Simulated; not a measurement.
# Energy of hexagonal BN less that of cubic BN, by level of theory

No measured value is used here.

```csv
level (code),value (meV/atom)
LDA,61
PBE,-77
PBEsol,___
PBE-D3(BJ),4
PBE-D4,14
rVV10,-93
r²SCAN,___
r²SCAN-D4,-29
r²SCAN+rVV10,-22
HSE06,-41
PBE0,___
```

Problem. Fill in the missing entries.

Solution. 
- PBEsol, value (meV/atom): 29
- r²SCAN, value (meV/atom): -59
- PBE0, value (meV/atom): -36

LDA, PBE, PBEsol, r²SCAN, HSE06, PBE0: the cell comes from a level without a dispersion term, which matters for the spacing of layers, chains or molecules. Values are at the level's own relaxed cell; PBE0 at the r²SCAN cell. The program's density-functional and Hartree–Fock values are scalar-relativistic unless marked +SOC, with PAW data made under PBE.
